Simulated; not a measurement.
Two structures of C$_{2}$H$_{5}$ClF (charge -1), singlet, reached by relaxing down either side of one saddle point (PBE0-D4/def2-TZVPD). Energies are electronic, without zero-point energy. Basis: def2-TZVPPD and def2-QZVPPD; cores frozen in the correlated methods. Extrapolation: Hartree–Fock as exp(−7.88 √X), correlation as X^−2.97. First:

```
9
angstrom
F -0.7610 -1.8325 0.5613
C -0.2688 -0.5091 0.5454
C 0.0882 -0.0960 -0.8498
Cl 0.8438 2.7140 1.1266
H 0.5976 -0.4712 1.2069
H -1.0411 0.1352 0.9672
H 0.8665 -0.7430 -1.2648
H 0.4608 0.9320 -0.7866
H -0.7861 -0.1294 -1.5063
```

Second:

F1  (-1.351, -2.298, -0.350)
C2  (0.173, 0.395, 0.720)
C3  (0.080, 0.026, -0.718)
Cl4  (1.087, 1.963, 1.051)
H5  (0.706, -0.354, 1.302)
H6  (-0.806, 0.556, 1.166)
H7  (1.071, -0.125, -1.157)
H8  (-0.450, 0.790, -1.294)
H9  (-0.509, -0.953, -0.719)
(Å)

Question: Which bonds change from the first to the second?

Answer: [C₂H₅F ([CH3][CH2][F]) + Cl]⁻ → [C₂H₅Cl ([CH3][CH2][Cl]) + F]⁻; bonds formed: C2–Cl4; bonds broken: F1–C2.

Question: Give the saddle point's structure and its height above each. (Judge from chemistry; the value comes from the calculation.)

Answer: By the calculation: 137.8 kJ/mol above the first and 23.6 kJ/mol above the second (CCSD(T) at an estimated basis limit (MP2 extrapolated from triple and quadruple zeta, plus CCSD(T) − MP2 in triple zeta)).
```tsv
atom	x (Å)	y (Å)	z (Å)
F1	-1.1053	-1.7715	0.5580
C2	-0.0493	0.0094	0.6094
C3	0.1090	0.0520	-0.8735
Cl4	0.9908	1.8320	1.1556
H5	0.5953	-0.6113	1.2015
H6	-0.9707	0.3257	1.0603
H7	1.1638	0.0330	-1.1540
H8	-0.3350	0.9593	-1.2874
H9	-0.3988	-0.8286	-1.2700
```

The T1 diagnostic stays at or below 0.018.

Labels in which every atom is bracketed show which atoms are joined, not bond orders.

For scale, one of the runs: CCSD(T)/def2-TZVPPD, 250 basis functions, launched by `dft run in.yaml --threads 4 --pin off --events-out ev --progress --plain --max-ram 9574MiB`. Time: 79 s of wall clock on 4 CPU threads of a Oxide Virtual Turin-like; the host was shared. Peak host memory: 5.4 GiB.
